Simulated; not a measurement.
Input for the program: R-CCSD(T)/aug-cc-pVDZ on C2H6O (SMILES COC) with ghost functions, monomers drawn apart or pushed together.

Input:
```yaml
crystal:
  periodic: [false, false, false]
  atoms:
    - {symbol: C, position_ang: [0.14825425, -1.46809850, 4.09963258]}
    - {symbol: O, position_ang: [-0.04573184, -0.21710994, 3.46664071]}
    - {symbol: C, position_ang: [0.00679361, 0.87543415, 4.36488866]}
    - {symbol: H, position_ang: [-0.62847602, -1.65312927, 4.85035670]}
    - {symbol: H, position_ang: [1.12973853, -1.51588478, 4.58515517]}
    - {symbol: H, position_ang: [0.09168951, -2.23550542, 3.32955092]}
    - {symbol: H, position_ang: [-0.77582609, 0.79470576, 5.12786130]}
    - {symbol: H, position_ang: [-0.15154881, 1.78270985, 3.78444803]}
    - {symbol: H, position_ang: [0.98232492, 0.93050121, 4.86151365]}
basis:
  gaussian:
    orbitals: aug-cc-pVDZ
    ghost_atoms:
      - {symbol: C, position_ang: [-0.29343518, 0.18842757, -0.30607764]}
      - {symbol: N, position_ang: [-0.36187379, 0.30994277, -1.44479654]}
      - {symbol: H, position_ang: [-0.22674346, 0.07381931, 0.76549733]}
magnetization: {spin_polarized: false}
correlation: {method: ccsd_t, electrons: outside_noble_gas}
scf: {lower_state_search: off}
```

The log:

```
WARN dft: RAYON_NUM_THREADS=1 ignored (pool sized by the plan → 1); use --threads N
Functional definition: HF
these checks for a lower state are left out or cut short: stability, starts, cluster_reference, orbital_swaps, neighbouring_geometries, increment
integrals: 0.61 GiB planned
1536 factors; integrals over basis functions are off by at most 1.2e-3 eV
mean field: 0.44 GiB planned
mean field evaluation 1: about -4190.7594 eV, gradient 2.9e1 eV
mean field evaluation 2: about -4190.7599 eV, gradient 2.9e1 eV
mean field evaluation 4: about -4192.8755 eV, gradient 3.9e0 eV
mean field evaluation 8: about -4192.9133 eV, gradient 9.2e-5 eV
mean field -4192.91326967 eV, -154.0867206016 hartree, gradient 8.7e-7 eV, S^2 0.000000; 0 other end points of the search recorded, 0 dependent functions left out
3 core orbitals not correlated
reference -4192.91326967 eV, -154.0867206016 hartree; 10, 10 occupied and 165, 165 virtual orbitals, 1536 factors
second order -13.73003138 eV of doubles, -0.00000000 eV of singles
coupled cluster: 1.94 GiB planned
cycle   1  -14.29684485 eV  change   -5.7e-1 eV  update   8.3e-2
cycle   2  -14.66218202 eV  change   -3.7e-1 eV  update   2.4e-2
cycle   3  -14.75206486 eV  change   -9.0e-2 eV  update   1.2e-2
cycle   4  -14.75052031 eV  change    1.5e-3 eV  update   2.5e-3
cycle   5  -14.75021560 eV  change    3.0e-4 eV  update   1.1e-3
cycle   6  -14.75063129 eV  change   -4.2e-4 eV  update   3.2e-4
cycle   7  -14.75056572 eV  change    6.6e-5 eV  update   1.2e-4
cycle   8  -14.75052579 eV  change    4.0e-5 eV  update   3.9e-5
cycle   9  -14.75052682 eV  change   -1.0e-6 eV  update   1.4e-5
perturbative correction -0.44043897 eV, -0.0161858336 hartree
Total energy: -4208.10423546 eV, -154.6449782975 hartree
Checks for a lower state left out: stability, starts, cluster_reference, orbital_swaps, neighbouring_geometries, increment
```

The run converged.

Cost: around 90 core-seconds (rough).
